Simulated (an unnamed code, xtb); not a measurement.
PBE against B3LYP (VWN5) for SiF4, multiplicity 1. Each level is taken at its own relaxed geometries (xtb for GFN2-xTB; the unnamed code for the rest; where no basis is named, def2-TZVP; correlated levels with the program's default frozen cores; DFT functionals carry a dispersion term only where D3 is named).

The structure compared is the lowest at B3LYP (VWN5) among those that both levels reach and that pass the checks made (modes over 15 cm⁻¹, clear bonding, no singlet with degenerate open orbitals and, where defined, T1 under 0.022 for singlets or 0.03 for open shells and <S²> within 0.1 of the pure value). Its geometry at B3LYP (VWN5):

```xyz
5

Si     0.0000     0.0000     0.0000
F      0.0000     0.0000     1.5678
F      1.4782     0.0000    -0.5226
F     -0.7391     1.2801    -0.5226
F     -0.7391    -1.2801    -0.5226
```
Charge 0, spin multiplicity 1.

```json
[
 {"quantity": "D4h saddle (square planar; mode on F atoms) above the Td minimum (kcal/mol)", "GFN2-xTB": "28.9", "PBE": "58.9", "B3LYP (VWN5)": "63.1", "MP2": "-", "PBE − B3LYP (VWN5)": "-4.2"},
 {"quantity": "mean F–Si bond (Å)", "GFN2-xTB": "1.566", "PBE": "1.581", "B3LYP (VWN5)": "1.568", "MP2": "1.566", "PBE − B3LYP (VWN5)": "+0.013"},
 {"quantity": "highest mode (cm⁻¹)", "GFN2-xTB": "1018", "PBE": "985", "B3LYP (VWN5)": "1017", "MP2": "1034", "PBE − B3LYP (VWN5)": "-31"},
 {"quantity": "harmonic zero-point energy (kcal/mol)", "GFN2-xTB": "7.13", "PBE": "7.58", "B3LYP (VWN5)": "7.84", "MP2": "7.97", "PBE − B3LYP (VWN5)": "-0.26"}
]
```

A dash: that level gave no like point that passes the checks.

Energy differences are electronic, without zero-point terms. The ab initio and DFT runs are restricted. MP2 started from a stationary point reached with B3LYP (VWN5)/def2-TZVP. Only some starts were tried; other isomers or loose complexes may lie lower. Modes are matched by rank, not by symmetry. 

B3LYP (VWN5) is itself an approximate functional, so these are differences between two approximations. Differences are taken before rounding.
Bonds are judged by distance (1.2 times the sum of covalent radii, 1.32 for bridging hydrogen, 1.5 where pieces are held stiffly; atoms across a flat four-ring of two O, N, S or halogen bridges, and doubly bridged s-block atoms, are not joined).
